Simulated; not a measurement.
input.yaml

```yaml
crystal:
  periodic: [false, false, false]
  atoms:
    - { symbol: O, position_ang: [-1.2356, -0.8777, -0.6936] }
    - { symbol: Al, position_ang: [0.1634, 0.2016, -0.2778] }
    - { symbol: O, position_ang: [0.7567, 0.2442, 1.4346] }
    - { symbol: H, position_ang: [-0.81732, 1.36539, -0.51312] }
    - { symbol: H, position_ang: [0.8905, 1.0668, -1.4231] }
    - { symbol: H, position_ang: [1.456, -0.4726, 1.4858] }
magnetization:
  spin_polarized: true
basis:
  gaussian: { orbitals: def2-SVP }
hamiltonian:
  xc: pbe
  dispersion: d4
relax:
  f_tol: 0.02
  max_steps: 50
```

Run as:

```bash
$ dft run input.yaml --threads 1 --pin off --max-ram 2048MiB --backend cpu --events-out ev --progress --plain --runs-dir out
```

Hardware: 1 thread of Arm Neoverse V1, with other jobs on the host.

Roughly how long does this run take, and how much memory?

45 s, with a peak of 0.14 GiB, for 14 ionic steps.
